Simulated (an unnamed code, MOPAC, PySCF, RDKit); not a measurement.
Dimer: C2H2 (SMILES C#C) (first 4 atoms) with C2H2 (SMILES C#C); geometry from B3LYP-D3(BJ)/def2-TZVP, rigid monomers moved along the line of their centres of mass till C2···H7 is 2.47 Å.
(charge 0, multiplicity 1):
```xyz
8

C      0.7375    -0.1307    -0.6673
C     -0.4347     0.0978    -0.7500
H      1.7786    -0.3337    -0.5954
H     -1.4755     0.3007    -0.8253
C     -0.0903     0.0091     2.7406
C     -0.1753     0.0176     3.9351
H     -0.0149     0.0013     1.6781
H     -0.2506     0.0249     4.9949
```

Counterpoise-corrected where a basis set is named; no monomer relaxation. RDKit's UFF carries no charges.

Cores are frozen in the correlated methods. CBS: X⁻³ extrapolation of the correlation energy, Hartree–Fock from the larger set. Rows in 6-31G* carry no dispersion term and start afresh at each structure (6-31G* with six Cartesian d functions). The state reached by PM3, PM6 isn't checked.

Codes used: unnamed code (Gaussian orbitals); MOPAC for PM3, PM6 (differences of heats of formation); PySCF for 6-31G* rows; RDKit for the force fields. Each number belongs to the level named beside it.

The comparison value is -1.03 kcal/mol (MP2/CBS(aug-cc-pVDZ, aug-cc-pVTZ) + ΔCCSD(T)/aug-cc-pVDZ). It is a level with limits of its own, not the exact answer.

Task: Order these levels by how close they come to the comparison value for the interaction energy, closest first: HF/6-31G*, PM3, MMFF94, PM6, UFF. Give each level's value less the comparison value.

Result: PM3 (0.01 kcal/mol), PM6 (0.92 kcal/mol), HF/6-31G* (1.62 kcal/mol), MMFF94 (3.85 kcal/mol), UFF (4.01 kcal/mol)

The unnamed code is a first-principles code.
